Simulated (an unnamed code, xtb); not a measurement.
Species: NO, net charge 0, doublet state. SMILES: [N][O]

Atoms: N1, O2. Bonds: N1-O2.

Optimised bond lengths (Å) and angles (degrees) at several levels: GFN-FF with xtb; GFN1-xTB with xtb; HF/def2-TZVP with the unnamed code; SVWN5/def2-TZVP with the unnamed code; PBE/def2-TZVP with the unnamed code; r2SCAN/def2-TZVP with the unnamed code; wB97X-V/def2-TZVP with the unnamed code.

| coordinate | GFN-FF | GFN1-xTB | HF/def2-TZVP | SVWN5/def2-TZVP | PBE/def2-TZVP | r2SCAN/def2-TZVP | wB97X-V/def2-TZVP |
|---|---|---|---|---|---|---|---|
| N1-O2 | 1.108 | 1.151 | 1.115 | 1.147 | 1.158 | 1.148 | 1.142 |
